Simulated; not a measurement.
bcc Li was calculated with RPBE (PAW).

A relaxed, unreconstructed slab of the (110) face has 6 atoms, two equal faces of 8.567 Å² each and an energy of -1232.1578 eV. A bulk cell of 2 atoms with the same orientation and in-plane k mesh has -410.8793 eV. Energies are extrapolated to zero smearing.

Numerical settings: plane-wave cutoff 500 eV, 20×20×1 k mesh (along the axes of the cell as run), Fermi–Dirac smearing 0.1 eV, scalar-relativistic PAW data made under PBE.

Worked out: γ = (E_slab − N E_bulk per atom)/2A = [-1232.1578 − 6 × (-410.8793/2)]/(2 × 8.567) = 0.0280 eV/Å². With 16.022 J/m² per eV/Å² this is 0.45 J/m², or 0.24 eV per surface cell and face.

Note: the PAW data were made under another functional than the one run.

The program is a code for electronic structure.
